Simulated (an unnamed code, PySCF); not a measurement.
Species: C3H8N, net charge 0, doublet state. It need not be the lowest isomer of its formula. SMILES: [CH2]NCC
Geometry from a B3LYP-D3(BJ)/def2-TZVP (unnamed code) optimisation:
```
C
H 1 1.0932
H 1 1.0997 2 106.64
N 1 1.4526 2 107.36 3 119.29
H 4 1.0101 1 113.56 2 168.49
C 4 1.3821 5 114.77 1 -142.78
H 6 1.0801 4 117.02 5 -33.01
H 6 1.0811 7 119.02 4 149.36
C 1 1.5201 2 110.08 3 -119.44
H 9 1.0909 1 110.58 2 60.77
H 9 1.0909 10 108.59 1 121.88
H 9 1.0933 10 107.54 11 116.77
```
Charge 0, spin multiplicity 2.


Property: enthalpy of formation at 298 K (from the atomisation energy, B3LYP-D3(BJ)/def2-TZVP harmonic zero-point and thermal terms from the unnamed code, and the atoms' enthalpies of formation in the G2/97 table; no spin-orbit terms, and no core term in the frozen-core levels), in kJ/mol. Cores are frozen in the correlated levels unless marked. Open shells are spin-unrestricted. Spin-orbit coupling is left out. Non-relativistic. The coupled-cluster limit lacks core correlation, which all-electron functionals hold. CBS(X,Y): correlation extrapolated as X^-3; Hartree-Fock from the larger set. [CCSD(T)-MP2]/basis is that difference in the basis named.

| level | program | enthalpy of formation at 298 K (kJ/mol) |
|---|---|---|
| HF/6-31G | unnamed code | 1498.9 |
| HF/cc-pVDZ | unnamed code | 1375.6 |
| HF/cc-pVTZ | unnamed code | 1316.8 |
| HF/def2-TZVPD | PySCF | 1320.6 |
| B3LYP-D4/def2-TZVPD | unnamed code + dftd4 | 99.7 |
| PBE0-D4/def2-TZVP | unnamed code + dftd4 | 91.7 |
| TPSSh-D3(BJ)/def2-TZVPD | PySCF + dftd3 | 80.8 |
| HSE06/def2-TZVPD | unnamed code | 98.5 |
| LC-wPBE-D3(BJ)/def2-TZVPD | unnamed code + dftd3 | 102.2 |
| wB97M-V/def2-TZVPD | unnamed code | 113.3 |
| wB97X-V/def2-TZVPD | unnamed code | 112.4 |
| B2GP-PLYP/def2-TZVPD | unnamed code | 189.1 |
| PBE-QIDH/def2-TZVPD | unnamed code | 161.3 |
| RI-MP2/cc-pVTZ | unnamed code | 214.0 |
| RI-MP2/CBS(cc-pVTZ,cc-pVQZ)+[CCSD(T)-MP2]/cc-pVTZ | unnamed code | 130.1 |
